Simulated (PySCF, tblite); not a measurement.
# C₄H₆O₂: deprotonation, part 2 of 4

tblite 0.8.0 and PySCF 2.14.0. Atoms count from 0.

### 10 Harmonic vibrations (C₄H₅O₂−, O=C([O-])C1CC1, multiplicity 1): PBE0-D3(BJ)/ma-def2-SVP

Job settings and geometry (Å):

```
{"job": {"xc": "PBE0", "basis": "ma-def2-SVP", "d3": "d3bj", "grid": 2, "kind": "hessian"}, "charge": -1, "multiplicity": 1}
O      2.020408    -1.059443    -1.043793
C      1.333580    -0.318244    -0.308803
O      1.714688     0.535937     0.522721
C     -0.190538    -0.479798    -0.448600
C     -1.062255     0.740050    -0.316228
C     -1.052192    -0.288600     0.770147
H     -0.505028    -1.241446    -1.169327
H     -1.949493     0.822549    -0.953963
H     -0.530750     1.675053    -0.115286
H     -0.510418    -0.031352     1.685250
H     -1.932574    -0.928303     0.898186
```

The program printed:

```text
coarse grid: 9616 points
cycle   1  E = -305.0959189157  dE =  9.163e-01  |g| = 1.016e+00  |ddm| = 4.123e+00
cycle   2  E = -303.3564672683  dE =  1.739e+00  |g| = 2.484e+00  |ddm| = 9.343e+02
cycle   3  E = -305.2689017453  dE = -1.912e+00  |g| = 3.971e-01  |ddm| = 9.340e+02
cycle   4  E = -305.3093302589  dE = -4.043e-02  |g| = 1.596e-01  |ddm| = 9.161e-01
cycle   5  E = -305.3131419921  dE = -3.812e-03  |g| = 1.103e-01  |ddm| = 7.139e-01
cycle   6  E = -305.3154122579  dE = -2.270e-03  |g| = 2.665e-02  |ddm| = 3.029e-01
cycle   7  E = -305.3155532128  dE = -1.410e-04  |g| = 6.017e-03  |ddm| = 6.231e-02
cycle   8  E = -305.3155612695  dE = -8.057e-06  |g| = 1.289e-03  |ddm| = 1.278e-02
final grid: 94112 points
cycle   9  E = -305.3714483148  dE = -1.404e-05  |g| = 1.042e-02  |ddm| = 9.539e-02
cycle  10  E = -305.3714097357  dE =  3.858e-05  |g| = 1.748e-02  |ddm| = 5.266e-02
cycle  11  E = -305.3714698460  dE = -6.011e-05  |g| = 8.418e-04  |ddm| = 3.544e-02
cycle  12  E = -305.3714699871  dE = -1.411e-07  |g| = 2.729e-04  |ddm| = 1.900e-03
cycle  13  E = -305.3714699962  dE = -9.123e-09  |g| = 1.668e-04  |ddm| = 7.360e-04
cycle  14  E = -305.3714700020  dE = -5.743e-09  |g| = 1.949e-05  |ddm| = 4.232e-04
cycle  15  E = -305.3714700020  dE = -8.390e-11  |g| = 3.575e-06  |ddm| = 7.098e-05
converged SCF energy = -305.3714700020

mode    cm-1
  1      75.6
  2     249.4
  3     265.1
  4     465.4
  5     639.7
  6     761.3
  7     783.6
  8     844.5
  9     845.7
 10     950.9
 11     970.5
 12    1040.4
 13    1047.8
 14    1075.1
 15    1122.3
 16    1185.4
 17    1218.3
 18    1316.9
 19    1401.8
 20    1427.2
 21    1469.0
 22    1738.9
 23    3119.3
 24    3124.2
 25    3171.9
 26    3224.3
 27    3234.1
ZPE 219.923  H(298)-E 236.917  G(298)-E 143.626 kJ/mol  S 312.90 J/(mol K)
```

Run time: 3.9 min. Hardware: 1 thread of Arm Neoverse V1, shared host; peak memory 1.8 GiB.

Zero-point energy 219.92 kJ/mol (xTB gave 214.35).

### 11 Single point (C₄H₅O₂−, O=C([O-])C1CC1, multiplicity 1): wB97X-D3(BJ)/ma-def2-TZVP

Geometry: PBE0-D3(BJ)/ma-def2-SVP.

The job, as its differences from that of step 10:

```diff
@@ -1,2 +1,2 @@
-{"job": {"xc": "PBE0", "basis": "ma-def2-SVP", "d3": "d3bj", "grid": 2, "kind": "hessian"}, "charge": -1, "multiplicity": 1}
+{"job": {"kind": "sp", "xc": "wB97X", "basis": "ma-def2-TZVP", "d3": "d3bj", "grid": 2}, "charge": -1, "multiplicity": 1}
 O      2.020408    -1.059443    -1.043793
```

The program printed:

```text
coarse grid: 9616 points
cycle   1  E = -305.9022931728  dE =  1.170e+00  |g| = 1.110e+00  |ddm| = 2.551e+00
cycle   2  E = -305.8246585648  dE =  7.763e-02  |g| = 1.393e+00  |ddm| = 7.132e+00
cycle   3  E = -306.1461044051  dE = -3.214e-01  |g| = 6.199e-02  |ddm| = 5.704e+00
cycle   4  E = -306.1469879528  dE = -8.835e-04  |g| = 3.603e-02  |ddm| = 4.232e-01
cycle   5  E = -306.1473233265  dE = -3.354e-04  |g| = 7.100e-03  |ddm| = 1.322e-01
cycle   6  E = -306.1473444506  dE = -2.112e-05  |g| = 2.199e-03  |ddm| = 6.838e-02
cycle   7  E = -306.1473461901  dE = -1.740e-06  |g| = 1.653e-03  |ddm| = 1.789e-02
final grid: 94112 points
cycle   8  E = -306.1405192733  dE = -4.122e-05  |g| = 5.720e-03  |ddm| = 4.918e-02
cycle   9  E = -306.1405178124  dE =  1.461e-06  |g| = 6.546e-03  |ddm| = 1.072e-02
cycle  10  E = -306.1405247396  dE = -6.927e-06  |g| = 5.569e-04  |ddm| = 5.703e-03
cycle  11  E = -306.1405247812  dE = -4.152e-08  |g| = 3.741e-04  |ddm| = 1.191e-03
cycle  12  E = -306.1405248081  dE = -2.699e-08  |g| = 8.421e-05  |ddm| = 7.918e-04
cycle  13  E = -306.1405248098  dE = -1.611e-09  |g| = 2.611e-05  |ddm| = 3.235e-04
converged SCF energy = -306.1405248098
```

Wall time 11 s (1 thread of Arm Neoverse V1, shared host); peak memory 0.99 GiB.

### 12 Single point (C4H6O2): wB97X-D3(BJ)/ma-def2-TZVP in toluene

Geometry: PBE0-D3(BJ)/ma-def2-SVP.

Job settings and geometry (Å):

```
{"job": {"kind": "sp", "xc": "wB97X", "basis": "ma-def2-TZVP", "d3": "d3bj", "grid": 2, "solvent": "toluene"}, "charge": 0, "multiplicity": 1}
O      2.022181    -1.004818    -1.110264
C      1.269354    -0.353515    -0.429601
O      1.712887     0.574518     0.438859
C     -0.203922    -0.479419    -0.452048
C     -1.078518     0.737906    -0.254358
C     -1.006721    -0.289967     0.815025
H      2.678930     0.578572     0.376997
H     -0.538126    -1.238908    -1.160751
H     -1.977064     0.797107    -0.873376
H     -0.571446     1.690253    -0.083682
H     -0.449674    -0.045734     1.722356
H     -1.854103    -0.964458     0.960100
```

The program printed:

```text
final grid: 99480 points
cycle   1  E = -306.7093388595  dE = -2.632e-04  |g| = 1.678e-02  |ddm| = 2.433e-01
cycle   2  E = -306.7093330176  dE =  5.842e-06  |g| = 2.007e-02  |ddm| = 4.332e-02
cycle   3  E = -306.7093984142  dE = -6.540e-05  |g| = 2.042e-03  |ddm| = 1.457e-02
cycle   4  E = -306.7094000413  dE = -1.627e-06  |g| = 9.036e-04  |ddm| = 7.626e-03
cycle   5  E = -306.7094003423  dE = -3.010e-07  |g| = 2.847e-04  |ddm| = 2.606e-03
cycle   6  E = -306.7094003681  dE = -2.577e-08  |g| = 9.762e-05  |ddm| = 6.486e-04
cycle   7  E = -306.7094003719  dE = -3.815e-09  |g| = 3.820e-05  |ddm| = 4.733e-04
converged SCF energy = -306.7094003719
```

Run time: 11 s. Hardware: 1 thread of Arm Neoverse V1, shared host; peak memory 1.2 GiB.

### 13 Single point (C₄H₅O₂−, O=C([O-])C1CC1, multiplicity 1): wB97X-D3(BJ)/ma-def2-TZVP in toluene

Geometry: PBE0-D3(BJ)/ma-def2-SVP.

Job settings and geometry (Å):

```
{"job": {"kind": "sp", "xc": "wB97X", "basis": "ma-def2-TZVP", "d3": "d3bj", "grid": 2, "solvent": "toluene"}, "charge": -1, "multiplicity": 1}
O      2.020408    -1.059443    -1.043793
C      1.333580    -0.318244    -0.308803
O      1.714688     0.535937     0.522721
C     -0.190538    -0.479798    -0.448600
C     -1.062255     0.740050    -0.316228
C     -1.052192    -0.288600     0.770147
H     -0.505028    -1.241446    -1.169327
H     -1.949493     0.822549    -0.953963
H     -0.530750     1.675053    -0.115286
H     -0.510418    -0.031352     1.685250
H     -1.932574    -0.928303     0.898186
```

The program printed:

```text
final grid: 94112 points
cycle   1  E = -306.1990843146  dE = -1.144e-03  |g| = 2.043e-02  |ddm| = 7.633e-01
cycle   2  E = -306.1991706432  dE = -8.633e-05  |g| = 1.734e-02  |ddm| = 1.836e-01
cycle   3  E = -306.1992215976  dE = -5.095e-05  |g| = 3.487e-03  |ddm| = 3.681e-02
cycle   4  E = -306.1992262071  dE = -4.609e-06  |g| = 1.722e-03  |ddm| = 3.645e-02
cycle   5  E = -306.1992272161  dE = -1.009e-06  |g| = 4.838e-04  |ddm| = 1.294e-02
cycle   6  E = -306.1992272849  dE = -6.878e-08  |g| = 2.392e-04  |ddm| = 1.827e-03
cycle   7  E = -306.1992272998  dE = -1.488e-08  |g| = 7.200e-05  |ddm| = 6.422e-04
cycle   8  E = -306.1992273023  dE = -2.473e-09  |g| = 1.769e-05  |ddm| = 5.858e-04
converged SCF energy = -306.1992273023
```

Run time: 11 s. Hardware: 1 thread of Arm Neoverse V1, shared host; peak memory 1.2 GiB.

### 14 Single point (C4H6O2): wB97X-D3(BJ)/ma-def2-TZVP in acetonitrile

Geometry: PBE0-D3(BJ)/ma-def2-SVP.

Job settings and geometry (Å):

```
{"job": {"kind": "sp", "xc": "wB97X", "basis": "ma-def2-TZVP", "d3": "d3bj", "grid": 2, "solvent": "acetonitrile"}, "charge": 0, "multiplicity": 1}
O      2.022181    -1.004818    -1.110264
C      1.269354    -0.353515    -0.429601
O      1.712887     0.574518     0.438859
C     -0.203922    -0.479419    -0.452048
C     -1.078518     0.737906    -0.254358
C     -1.006721    -0.289967     0.815025
H      2.678930     0.578572     0.376997
H     -0.538126    -1.238908    -1.160751
H     -1.977064     0.797107    -0.873376
H     -0.571446     1.690253    -0.083682
H     -0.449674    -0.045734     1.722356
H     -1.854103    -0.964458     0.960100
```

The program printed:

```text
final grid: 99480 points
cycle   1  E = -306.7148227001  dE = -1.024e-03  |g| = 3.023e-02  |ddm| = 4.428e-01
cycle   2  E = -306.7148597030  dE = -3.700e-05  |g| = 3.354e-02  |ddm| = 1.053e-01
cycle   3  E = -306.7150451102  dE = -1.854e-04  |g| = 4.647e-03  |ddm| = 2.540e-02
cycle   4  E = -306.7150550691  dE = -9.959e-06  |g| = 1.862e-03  |ddm| = 2.370e-02
cycle   5  E = -306.7150564298  dE = -1.361e-06  |g| = 6.096e-04  |ddm| = 6.617e-03
cycle   6  E = -306.7150565516  dE = -1.218e-07  |g| = 1.988e-04  |ddm| = 1.058e-03
cycle   7  E = -306.7150565708  dE = -1.925e-08  |g| = 8.053e-05  |ddm| = 9.233e-04
cycle   8  E = -306.7150565735  dE = -2.714e-09  |g| = 1.435e-05  |ddm| = 3.937e-04
converged SCF energy = -306.7150565735
```

It took 12 s on 1 thread of Arm Neoverse V1, shared host; peak memory 1.2 GiB.

### 15 Single point (C₄H₅O₂−, O=C([O-])C1CC1, multiplicity 1): wB97X-D3(BJ)/ma-def2-TZVP in acetonitrile

Geometry: PBE0-D3(BJ)/ma-def2-SVP.

Job settings and geometry (Å):

```
{"job": {"kind": "sp", "xc": "wB97X", "basis": "ma-def2-TZVP", "d3": "d3bj", "grid": 2, "solvent": "acetonitrile"}, "charge": -1, "multiplicity": 1}
O      2.020408    -1.059443    -1.043793
C      1.333580    -0.318244    -0.308803
O      1.714688     0.535937     0.522721
C     -0.190538    -0.479798    -0.448600
C     -1.062255     0.740050    -0.316228
C     -1.052192    -0.288600     0.770147
H     -0.505028    -1.241446    -1.169327
H     -1.949493     0.822549    -0.953963
H     -0.530750     1.675053    -0.115286
H     -0.510418    -0.031352     1.685250
H     -1.932574    -0.928303     0.898186
```

The program printed:

```text
final grid: 94112 points
cycle   1  E = -306.2429179470  dE = -4.173e-03  |g| = 3.730e-02  |ddm| = 1.201e+00
cycle   2  E = -306.2433607959  dE = -4.428e-04  |g| = 2.961e-02  |ddm| = 3.417e-01
cycle   3  E = -306.2435248745  dE = -1.641e-04  |g| = 8.035e-03  |ddm| = 6.367e-02
cycle   4  E = -306.2435585468  dE = -3.367e-05  |g| = 3.547e-03  |ddm| = 8.253e-02
cycle   5  E = -306.2435631465  dE = -4.600e-06  |g| = 9.420e-04  |ddm| = 2.016e-02
cycle   6  E = -306.2435634597  dE = -3.132e-07  |g| = 4.882e-04  |ddm| = 2.456e-03
cycle   7  E = -306.2435635293  dE = -6.957e-08  |g| = 1.561e-04  |ddm| = 1.528e-03
cycle   8  E = -306.2435635411  dE = -1.182e-08  |g| = 3.412e-05  |ddm| = 1.109e-03
cycle   9  E = -306.2435635417  dE = -5.732e-10  |g| = 1.080e-05  |ddm| = 1.671e-04
converged SCF energy = -306.2435635417
```

Run time: 12 s. Hardware: 1 thread of Arm Neoverse V1, shared host; peak memory 1.2 GiB.

### 16 Optimising the geometry with GFN2-xTB

This step treats C4H5O2−, `[O-]C(O)=C1CC1`.

Job settings and geometry (Å):

```
{"job": {"kind": "relax", "xc": "GFN2-xTB", "basis": "xTB"}, "charge": -1, "multiplicity": 1}
O      2.038400    -1.010900    -1.115500
C      1.258600    -0.344900    -0.452600
O      1.730300     0.566900     0.442000
C     -0.206400    -0.464800    -0.472600
C     -1.081700     0.734100    -0.243000
C     -1.017700    -0.291700     0.806200
H      2.679400     0.584400     0.366000
H     -1.965600     0.806100    -0.868400
H     -0.562400     1.683400    -0.084900
H     -0.459000    -0.048400     1.727700
H     -1.861000    -0.968400     0.953200
```

The program printed:

```text
step      E/eV     max force
  0    -526.43073    2.436
  1    -526.57203    1.339
  2    -526.65654    0.665
  3    -526.67830    0.390
  4    -526.68444    0.223
  5    -526.68869    0.185
  6    -526.69116    0.113
  7    -526.69246    0.118
  8    -526.69387    0.123
  9    -526.69504    0.149
 10    -526.69590    0.099
 11    -526.69636    0.061
 12    -526.69665    0.044
 13    -526.69689    0.045
 14    -526.69721    0.069
 15    -526.69770    0.099
 16    -526.69830    0.089
 17    -526.69873    0.058
 18    -526.69895    0.032
 19    -526.69907    0.045
 20    -526.69919    0.052
 21    -526.69929    0.036
 22    -526.69933    0.014
 23    -526.69935    0.010
 24    -526.69936    0.012
 25    -526.69937    0.013
 26    -526.69938    0.009
 27    -526.72497    0.692
 28    -526.73680    0.353
 29    -526.74356    0.202
 30    -526.74526    0.208
 31    -526.74915    0.206
 32    -526.76002    0.405
 33    -526.77437    0.575
 34    -526.79552    0.993
 35    -526.82846    0.971
 36    -526.93288    1.064
 37    -526.93697    1.561
 38    -527.04139    1.564
 39    -527.11660    0.956
 40    -527.22992    1.354
 41    -527.22250    1.508
 42    -527.34022    1.011
 43    -527.37152    0.413
 44    -527.41096    0.624
 45    -527.43458    0.487
 46    -527.45734    0.404
 47    -527.47206    0.333
 48    -527.49228    0.360
 49    -527.51045    0.412
 50    -527.52540    0.363
 51    -527.54443    0.381
 52    -527.56803    0.433
 53    -527.59329    0.404
 54    -527.60995    0.250
 55    -527.61882    0.284
 56    -527.62704    0.359
 57    -527.63698    0.451
 58    -527.64867    0.320
 59    -527.65538    0.173
 60    -527.65803    0.144
 61    -527.66036    0.110
 62    -527.66223    0.103
 63    -527.66357    0.156
 64    -527.66494    0.169
 65    -527.66649    0.147
 66    -527.66833    0.102
 67    -527.66945    0.098
 68    -527.67070    0.087
 69    -527.67161    0.081
 70    -527.67247    0.075
 71    -527.67322    0.080
 72    -527.67384    0.062
 73    -527.67433    0.098
 74    -527.67475    0.052
 75    -527.67519    0.061
 76    -527.67569    0.059
 77    -527.67614    0.053
 78    -527.67654    0.046
 79    -527.67684    0.040
 80    -527.67702    0.036
 81    -527.67712    0.030
 82    -527.67718    0.025
 83    -527.67724    0.019
 84    -527.67729    0.017
 85    -527.67733    0.014
 86    -527.67736    0.010
 87    -527.67737    0.006
```

Hardware: 1 thread of Arm Neoverse V1, shared host.

Step by step: (not every step is listed)

| step | energy from step 0 (eV) | largest force (eV/Å) |
| --- | --- | --- |
| 0 | 0.0000 | 2.4361 |
| 1 | -0.1413 | 1.3394 |
| 2 | -0.2258 | 0.6647 |
| 3 | -0.2476 | 0.3903 |
| 4 | -0.2537 | 0.2225 |
| 5 | -0.2580 | 0.1855 |
| 6 | -0.2604 | 0.1130 |
| 7 | -0.2617 | 0.1184 |
| 8 | -0.2631 | 0.1233 |
| 15 | -0.2670 | 0.0988 |
| 22 | -0.2686 | 0.0141 |
| 29 | -0.3128 | 0.2022 |
| 36 | -0.5021 | 1.0638 |
| 43 | -0.9408 | 0.4130 |
| 50 | -1.0947 | 0.3634 |
| 57 | -1.2062 | 0.4514 |
| 64 | -1.2342 | 0.1693 |
| 71 | -1.2425 | 0.0797 |
| 78 | -1.2458 | 0.0458 |
| 82 | -1.2464 | 0.0249 |
| 83 | -1.2465 | 0.0190 |
| 84 | -1.2466 | 0.0168 |
| 85 | -1.2466 | 0.0143 |
| 86 | -1.2466 | 0.0105 |
| 87 | -1.2466 | 0.0060 |

Close pairs (by a distance rule), those that changed most:

| bond | before (Å) | after (Å) | change (Å) |
| --- | --- | --- | --- |
| C1–C3 | 1.470 | 1.348 | -0.122 |
| C1–O2 | 1.362 | 1.441 | +0.079 |
| C3–C5 | 1.524 | 1.468 | -0.056 |
| C4–C5 | 1.469 | 1.516 | +0.047 |
| C3–C4 | 1.502 | 1.469 | -0.033 |
| O0–C1 | 1.221 | 1.252 | +0.031 |
| O2–H6 | 0.952 | 0.965 | +0.013 |
| C5–H9 | 1.105 | 1.092 | -0.013 |

The next job starts from the end point, and lists it.

### 17 Vibrational analysis with GFN2-xTB

Job settings and geometry (Å):

```
{"job": {"kind": "ir", "xc": "GFN2-xTB", "basis": "xTB"}, "charge": -1, "multiplicity": 1}
O      2.090235    -1.242615     0.042735
C      1.368356    -0.236483    -0.142723
O      2.045332     0.927267    -0.655902
C      0.029183    -0.101137    -0.074705
C     -1.057885     0.864746     0.131318
C     -1.174363    -0.562665     0.627869
H      2.956802     0.627640    -0.761728
H     -1.680568     1.168702    -0.711130
H     -0.972747     1.657702     0.876976
H     -1.167692    -0.728996     1.707075
H     -1.875885    -1.227078     0.121594
```

The program printed:

```text
mode    cm-1     km/mol
  1     110.8     12.84
  2     162.3      1.57
  3     194.1      0.47
  4     401.0     89.20
  5     449.8     20.01
  6     557.5      0.88
  7     608.5    116.33
  8     696.8     18.81
  9     817.5      4.03
 10     913.4     55.88
 11     934.0    276.64
 12    1023.9      8.87
 13    1037.2     25.95
 14    1054.4      0.32
 15    1059.1     26.22
 16    1110.6    113.73
 17    1120.2      4.36
 18    1160.2     20.89
 19    1450.9    223.07
 20    1472.6     35.47
 21    1517.9     90.69
 22    1830.6    639.55
 23    2872.3      4.16
 24    2899.7    318.51
 25    2928.9    243.88
 26    2931.0    203.27
 27    3527.0      5.86
ZPE 208.403  H(298)-E 227.019  G(298)-E 130.418 kJ/mol  S 324.00 J/(mol K)
```

Which atoms move in the most intense modes:

| cm⁻¹ | km/mol | atoms |
| --- | --- | --- |
| 608 | 116.3 | C1 73 %, O0 11 % |
| 934 | 276.6 | C1 34 %, H8 13 %, O2 13 %, H10 12 % |
| 1111 | 113.7 | H6 39 %, C4 21 %, C5 18 % |
| 1451 | 223.1 | C3 16 %, C1 15 %, H10 15 %, H9 15 % |
| 1831 | 639.5 | C1 46 %, C3 42 % |
| 2900 | 318.5 | H9 35 %, H8 35 %, H7 11 % |
| 2929 | 243.9 | H10 37 %, H7 36 %, H8 11 %, H9 11 % |
| 2931 | 203.3 | H10 30 %, H7 30 %, H8 19 %, H9 17 % |

### 18 Relaxing the molecule at PBE0-D3(BJ)/ma-def2-SVP

This step treats C4H5O2−, `[O-]C(O)=C1CC1`.

The job, as its differences from that of step 17:

```diff
@@ -1,2 +1,2 @@
-{"job": {"kind": "ir", "xc": "GFN2-xTB", "basis": "xTB"}, "charge": -1, "multiplicity": 1}
+{"job": {"xc": "PBE0", "basis": "ma-def2-SVP", "d3": "d3bj", "grid": 1, "kind": "geom"}, "charge": -1, "multiplicity": 1}
 O      2.090235    -1.242615     0.042735
```

The program printed:

```text
step   0  E = -305.31137140  max force = 0.034018
step   1  E = -305.31298779  max force = 0.011082
step   2  E = -305.31327988  max force = 0.014011
step   3  E = -305.31406791  max force = 0.004472
step   4  E = -305.31381175  max force = 0.010379
step   5  E = -305.31423190  max force = 0.002536
step   6  E = -305.31425628  max force = 0.001920
step   7  E = -305.31430843  max force = 0.001658
step   8  E = -305.31438937  max force = 0.002002
step   9  E = -305.31444876  max force = 0.002421
step  10  E = -305.31449885  max force = 0.001888
step  11  E = -305.31452884  max force = 0.000928
step  12  E = -305.31453137  max force = 0.000478
step  13  E = -305.31453399  max force = 0.000576
step  14  E = -305.31453485  max force = 0.000789
step  15  E = -305.31453710  max force = 0.000665
step  16  E = -305.31453856  max force = 0.000468
step  17  E = -305.31453956  max force = 0.000257
optimisation converged
```

Run time: 88 s. Hardware: 1 thread of Arm Neoverse V1, shared host.

Step by step: (the energy doesn't fall at every step)

| step | energy from step 0 (eV) | largest force component (eV/Å) |
| --- | --- | --- |
| 0 | 0.0000 | 1.7493 |
| 1 | -0.0440 | 0.5699 |
| 2 | -0.0519 | 0.7205 |
| 3 | -0.0734 | 0.2300 |
| 4 | -0.0664 | 0.5337 |
| 5 | -0.0778 | 0.1304 |
| 6 | -0.0785 | 0.0987 |
| 7 | -0.0799 | 0.0853 |
| 8 | -0.0821 | 0.1029 |
| 9 | -0.0837 | 0.1245 |
| 10 | -0.0851 | 0.0971 |
| 11 | -0.0859 | 0.0477 |
| 12 | -0.0860 | 0.0246 |
| 13 | -0.0861 | 0.0296 |
| 14 | -0.0861 | 0.0406 |
| 15 | -0.0861 | 0.0342 |
| 16 | -0.0862 | 0.0241 |
| 17 | -0.0862 | 0.0132 |

Close pairs (by a distance rule), those that changed most:

| bond | before (Å) | after (Å) | change (Å) |
| --- | --- | --- | --- |
| C1–O2 | 1.441 | 1.403 | -0.038 |
| C1–C3 | 1.348 | 1.383 | +0.035 |
| C4–C5 | 1.516 | 1.532 | +0.016 |
| C4–H7 | 1.091 | 1.105 | +0.014 |
| C5–H10 | 1.091 | 1.104 | +0.014 |
| C4–H8 | 1.092 | 1.105 | +0.014 |
| C5–H9 | 1.092 | 1.105 | +0.013 |
| C3–C5 | 1.468 | 1.462 | -0.006 |

The next job starts from the end point, and lists it.

| at the end point | value |
| --- | --- |
| point group (found at 0.08 Å tolerance) | C1 |
| rotational constants (GHz, main isotopes) | 7.573, 2.791, 2.125 |

(Part 2 of 4 ends here.)
